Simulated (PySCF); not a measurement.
The group X on formyl-X is varied. Isolated molecules, 0 K electronic values unless said otherwise. One relaxed conformer stands for each flexible species; it need not be the lowest. Strings in code marks are SMILES. All members: neutral, multiplicity 1. Level: PBE-D3(BJ)/def2-TZVP // B3LYP-D3(BJ)/def2-TZVP (PySCF). Delta-SCF ions had no search for a lower state.  The removal energy is E(N − 1 electrons) − E(N electrons) at the parent's geometry; ε(HOMO) is measured against the vacuum level.

```json
[
 {"species": "`O=C[SiH3]`", "−ε(HOMO) (eV)": "5.68", "vertical ionisation energy (Delta-SCF) (eV)": "9.39"},
 {"species": "`O=[CH][GeH3]`", "−ε(HOMO) (eV)": "5.70", "vertical ionisation energy (Delta-SCF) (eV)": "9.26"},
 {"species": "`CN(C)C=O` (C–N–C–O torsion 0°)", "−ε(HOMO) (eV)": "5.79", "vertical ionisation energy (Delta-SCF) (eV)": "9.12"},
 {"species": "`O=CC=S` (O–C–C–S torsion 180°)", "−ε(HOMO) (eV)": "6.00", "vertical ionisation energy (Delta-SCF) (eV)": "withheld"},
 {"species": "`O=CC=O` (O–C–C–O torsion 180°)", "−ε(HOMO) (eV)": "6.24", "vertical ionisation energy (Delta-SCF) (eV)": "9.91"},
 {"species": "`COC=O` (C–O–C–O torsion 0°)", "−ε(HOMO) (eV)": "6.64", "vertical ionisation energy (Delta-SCF) (eV)": "10.78"},
 {"species": "`O=CC(F)F` (O–C–C–F torsion 122°)", "−ε(HOMO) (eV)": "6.68", "vertical ionisation energy (Delta-SCF) (eV)": "10.58"}
]
```

Question: Fit vertical ionisation energy (Delta-SCF) = a + b·x to the 6 complete rows by least squares, with x = −ε(HOMO) in eV. Give a, b and the rms residual, and predict the withheld value.

Answer: Means of the 6 rows: x̄ = 6.1217, ȳ = 9.84 eV. Σ(x − x̄)² = 1.0773 and Σ(x − x̄)(y − ȳ) = 1.5908, so b = 1.477 and a = ȳ − b·x̄ = 0.798 eV. The rms residual is 0.155 eV. At x = 6 the line gives 9.66 eV. The run for `O=CC=S` (O–C–C–S torsion 180°) gave 9.27 eV, so the line is off by 0.39 eV, more than twice the rms residual.

Codes: PySCF.
